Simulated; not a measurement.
Program: an electronic-structure code.

input.yaml

```yaml
crystal:
  periodic: [false, false, false]
  atoms:
    - { symbol: Si, position_ang: [0.226499, 0.059306, 0.001132] }
    - { symbol: Cl, position_ang: [0.512614, 0.09886, 2.068364] }
    - { symbol: H, position_ang: [1.583553, 0.099879, -0.604366] }
    - { symbol: "N", position_ang: [-0.685404, 1.366071, -0.629445] }
    - { symbol: H, position_ang: [-1.684787, 1.412201, -0.463293] }
    - { symbol: H, position_ang: [-0.28127, 2.295452, -0.666954] }
    - { symbol: H, position_ang: [-0.502905, -1.202269, -0.292738] }
basis:
  gaussian: { orbitals: def2-SVP }
hamiltonian:
  xc: pbe0
  dispersion: d4
neb:
  order_check: false
  images: 9
  f_tol: 0.03
  max_iterations: 8
  final_atoms:
    - { symbol: Si, position_ang: [-0.21500688, -0.51719234, -0.48670563] }
    - { symbol: Cl, position_ang: [1.92327773, 1.24838354, 1.63603699] }
    - { symbol: H, position_ang: [1.49713339, 0.17399442, 1.0059169] }
    - { symbol: "N", position_ang: [-0.81410673, 1.07985559, -0.45738824] }
    - { symbol: H, position_ang: [-1.61871948, 1.4520131, -0.95163853] }
    - { symbol: H, position_ang: [-0.34285126, 1.78124775, 0.1105892] }
    - { symbol: H, position_ang: [4.73857324, 4.91119793, 4.55588932] }
  initial_path: idpp
```

Run as:

```bash
$ dft run input.yaml --threads 1 --pin off --max-ram 2048MiB --backend cpu --events-out ev --progress --plain --runs-dir out
```

Problem. What happens when this is run, and what is wrong with the input?

Solution. One atom of the last end point was typed 6 Å (or 6 cell lengths) along each axis away from where it belongs. The program accepted the input, but its numbers aren't properties of this system. The calculation hadn't finished when its time ran out.

```
NEB end point (image 0): max|allowed force component| = 1.516e-2 eV/Å (the criterion of neb.relax_end_points is 1.000e-2)
WARN: NEB end point (image 10): max|allowed force component| = 5.718e-1 eV/Å (the criterion of neb.relax_end_points is 1.000e-2). That is over neb.f_tol: it is no minimum, so the barrier can be far off. Relax it first
NEB iter   1: max|band force component| = 3.122e0 eV/Å  barrier→ = 8.4739 eV  barrier← = 0.5789 eV  Δτ_max = 0.2000 Å  (499 SCF iters)
NEB iter   2: max|band force component| = 1.873e0 eV/Å  barrier→ = 7.9531 eV  barrier← = 0.0581 eV  Δτ_max = 0.2000 Å  (307 SCF iters)
NEB iter   3: max|band force component| = 3.541e0 eV/Å  barrier→ = 7.8950 eV  barrier← = 0.0000 eV  Δτ_max = 0.1009 Å  (302 SCF iters)
NEB iter   4: max|band force component| = 1.403e0 eV/Å  barrier→ = 7.8950 eV  barrier← = 0.0000 eV  Δτ_max = 0.2000 Å  (291 SCF iters)
NEB iter   5: max|band force component| = 2.159e0 eV/Å  barrier→ = 8.1166 eV  barrier← = 0.2215 eV  Δτ_max = 0.1021 Å  (283 SCF iters)
Error: SIGTERM received: run cancelled behind 483 evaluations of the mean field
```
